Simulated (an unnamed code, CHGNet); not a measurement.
Elastic constant C44 (GPa) of 23 elemental metals, computed with the machine-learned potential CHGNet-r²SCAN (trained on r²SCAN data) and with PBE in the unnamed code (PAW). The set holds measured phases with no doubt noted on the run or the magnetic state but for the caveats below. 5 more of the class have both values but aren't in it, for one of these reasons: built or high-temperature cells, doubts on the run or the magnetic state, unlike cells, values of zero, layered or molecular crystals. Solids without a value at one level (not run, failed, or a magnetic order lost), or held back for tests, aren't counted.

All rows, in order of the shift (worked out from unrounded values):

```json
[
 {"solid": "bcc K", "CHGNet-r²SCAN": "2.49", "PBE": "2.77", "shift (%)": "+11.3"},
 {"solid": "fcc Sr", "CHGNet-r²SCAN": "8.51", "PBE": "9.95", "shift (%)": "+16.9"},
 {"solid": "fcc Cu", "CHGNet-r²SCAN": "59.3", "PBE": "80.6", "shift (%)": "+36"},
 {"solid": "fcc Al", "CHGNet-r²SCAN": "18.2", "PBE": "27.7", "shift (%)": "+52"},
 {"solid": "bcc Na", "CHGNet-r²SCAN": "4.05", "PBE": "6.30", "shift (%)": "+56"},
 {"solid": "fcc Ca", "CHGNet-r²SCAN": "8.93", "PBE": "14.6", "shift (%)": "+63"},
 {"solid": "fcc Ag", "CHGNet-r²SCAN": "23.7", "PBE": "42.2", "shift (%)": "+78"},
 {"solid": "hcp Tl", "CHGNet-r²SCAN": "3.68", "PBE": "7.22", "shift (%)": "+96"},
 {"solid": "fcc Ni", "CHGNet-r²SCAN": "64.4", "PBE": "133", "shift (%)": "+107"},
 {"solid": "bcc Li", "CHGNet-r²SCAN": "5.58", "PBE": "11.6", "shift (%)": "+108"},
 {"solid": "hcp Sc", "CHGNet-r²SCAN": "12.7", "PBE": "29.6", "shift (%)": "+133"},
 {"solid": "hcp Mg", "CHGNet-r²SCAN": "7.48", "PBE": "18.4", "shift (%)": "+146"},
 {"solid": "white tin (β-Sn)", "CHGNet-r²SCAN": "6.96", "PBE": "19.4", "shift (%)": "+178"},
 {"solid": "hcp Zr", "CHGNet-r²SCAN": "8.09", "PBE": "26.6", "shift (%)": "+228"},
 {"solid": "hcp Ti", "CHGNet-r²SCAN": "11.7", "PBE": "44.3", "shift (%)": "+279"},
 {"solid": "hcp Co", "CHGNet-r²SCAN": "24.0", "PBE": "98.3", "shift (%)": "+310"},
 {"solid": "hcp Be", "CHGNet-r²SCAN": "40.5", "PBE": "168", "shift (%)": "+316"},
 {"solid": "α-phase Ga", "CHGNet-r²SCAN": "8.59", "PBE": "35.9", "shift (%)": "+318"},
 {"solid": "hcp Os", "CHGNet-r²SCAN": "50.2", "PBE": "258", "shift (%)": "+413"},
 {"solid": "fcc Ir", "CHGNet-r²SCAN": "48.4", "PBE": "256", "shift (%)": "+429"},
 {"solid": "hcp Y", "CHGNet-r²SCAN": "2.84", "PBE": "25.4", "shift (%)": "+792"},
 {"solid": "hcp Cd", "CHGNet-r²SCAN": "0.92", "PBE": "8.52", "shift (%)": "+821"},
 {"solid": "fcc Pb", "CHGNet-r²SCAN": "1.67", "PBE": "16.6", "shift (%)": "+897"}
]
```

The shift from CHGNet-r²SCAN to PBE has a median of +146 %, and eight in ten lie between +39 % and +720 %; PBE is the larger in 23 of 23. Each level is at its own cell, so the shift holds the change of volume too.

The unnamed code's runs of these crystals have no spin polarisation, but for hcp Co, fcc Ni.

Density-functional runs with spin start from parallel moments for hcp Co, parallel moments for fcc Ni.

Spin–orbit coupling is left out, also for the solids with elements from indium on (hcp Os, white tin (β-Sn), hcp Tl, fcc Ir, fcc Pb); its size isn't shown.

Each level is taken at its own relaxed cell. The unnamed code's density-functional and Hartree–Fock values are scalar-relativistic unless marked +SOC, with PAW data made under PBE.

The unnamed code is a program for electronic structure.
